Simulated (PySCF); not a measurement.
Structure problem from calculated spectra and properties.

Formula: C4H7Cl.

| Quantity | Value |
| --- | --- |
| NMR, other nuclei | isotropic shieldings of nuclei other than C and H, by class: 842 (1 Cl) ppm [GIAO B97-2/pcSseg-2] |
| 1H NMR | chemical shifts (computed TMS as zero) by class: 3.35 (2 H), 1.06 (1 H), 0.60 (2 H), 0.22 (2 H) ppm [GIAO B97-2/pcSseg-2] |
| Rotational structure | rotational constants A, B, C: 11.938, 2.052, 1.893 GHz [PBE0-D3(BJ)/def2-TZVP] |
| Dipole | 2.24 D [B97-2/pcSseg-2] |
| 13C NMR | chemical shifts (computed TMS as zero) by class: 57.8 (1 C), 17.3 (1 C), 8.1 (2 C) ppm [GIAO B97-2/pcSseg-2] |

Electronic properties: PySCF, gas phase, density fitting. Levels stand in brackets. One conformer (not necessarily the lowest) at the PBE0-D3(BJ)/def2-TZVP geometry, without solvent, vibrations or thermal averaging. Each NMR value is the plain mean over a class of atoms that symmetry, rotation or inversion makes alike.

Q: Propose a structure and show how it fits.

A: Numbering: `[Cl:1][CH2:2][CH:3]1[CH2:4][CH2:5]1`. Its formula, C4H7Cl, gives 1 degree of unsaturation: 1 ring and 0 π bonds in the structure found. 4 carbons fall into 3 classes; from least to most shielded: sp3 C–Cl carbon [C2] (57.8 ppm), three-membered-ring carbon [C3] (17.3 ppm), three-membered-ring carbon [C4/C5] (8.1 ppm, 2 C). Hydrogen classes from least to most shielded: 2 H on an sp3 C–Cl carbon, C2 (3.35 ppm, a mean of values up to 1.6 ppm apart in this geometry), 1 H on a three-membered-ring carbon, C3 (1.06 ppm), 2 H on 2 three-membered-ring carbons, C4/C5 (0.60 ppm), 2 H on 2 three-membered-ring carbons, C4/C5 (0.22 ppm). The other shieldings belong to: 842 ppm, alkyl chlorine [Cl1]. The optimised geometry has point group C1 and is an asymmetric top. Structure: (chloromethyl)cyclopropane (`C(C1CC1)Cl`). Computed isomers that give other values at the same levels: `CC(C)=CCl` (13C chemical shifts (computed TMS as zero) by class: 145.3 (1 C), 124.3 (1 C), 26.1 (1 C), 20.0 (1 C) ppm); `ClC1CCC1` (13C chemical shifts (computed TMS as zero) by class: 59.0 (1 C), 38.4 (2 C), 18.8 (1 C) ppm); `C=C(C)CCl` (rotational constant A: 7.188 GHz; this holds for the one conformer computed). The assignments are read from this structure; whether some other isomer fits the data as well wasn't checked.

Shape of the structure used: `[Cl:1][CH2:2][CH:3]1[CH2:4][CH2:5]1`: Cl1–C2–C3–C4 152°.

Wall-clock times with 12 atoms in the input: B97-2/pcSseg-2 NMR shielding (3 runs), 23 to 54 s each; PBE0-D3(BJ)/def2-TZVP geometry optimisation (2 runs), 38 to 82 s each. They ran on one thread of various Arm Neoverse and Intel Xeon processors. This isn't a like-for-like benchmark. The hosts were shared with other jobs, which can slow a run.
